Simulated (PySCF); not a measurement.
Two species compared at the same levels of theory.

First species: 1,1-difluoro-2-chlorocyclopropane, C₃H₃ClF₂.
SMILES: `FC1(F)C[C@H]1Cl`

Second species: CH4O.
InChI=1S/CH4O/c1-2/h2H,1H3

Levels: PBE0/pcSseg-1 for dipole moment, HOMO energy, LUMO energy and HOMO–LUMO gap; PBE0-D3(BJ)/def2-SVP for rotational constant A and rotational constant C. Geometries: PBE0-D3(BJ)/def2-SVP. All species are isolated and taken at one optimised geometry, non-relativistic unless stated; the electronic structure was computed with PySCF and density fitting.

Values for the first species:

```
Dipole moment         : 2.13 D
HOMO energy           : -8.24 eV
LUMO energy           : 0.33 eV
HOMO–LUMO gap         : 8.57 eV
Rotational constant A : 5.580 GHz
Rotational constant C : 1.768 GHz
```

Problem. Estimate the same properties for the second species, and the change in each.

Solution. 
| property | first | second | second less first |
| --- | --- | --- | --- |
| dipole moment | 2.13 D | 1.73 D | -0.40 D |
| HOMO energy | -8.24 eV | -7.75 eV | +0.49 eV |
| LUMO energy | 0.33 eV | 1.48 eV | +1.15 eV |
| HOMO–LUMO gap | 8.57 eV | 9.23 eV | +0.66 eV |
| rotational constant A | 5.580 GHz | 127.509 GHz | +121.929 GHz |
| rotational constant C | 1.768 GHz | 24.358 GHz | +22.590 GHz |

On the first: The dipole matches unit charges of opposite sign 0.44 Å apart (1 e·Å = 4.8032 D).

On the second: The dipole equals about 5.8 × 10⁻³⁰ C·m (1 D = 3.33564 × 10⁻³⁰ C·m). A dipole of 1.73 D is allowed in Cs, and pure rotational transitions are dipole-allowed.

Wall time of the runs with 6 to 9 atoms in the input: PBE0/pcSseg-1 NMR shielding (2 runs), 1.4 to 9.9 s each; PBE0-D3(BJ)/def2-SVP geometry optimisation (2 runs), 2.4 to 22 s each. They ran on one thread (processor not recorded). This isn't a like-for-like benchmark.
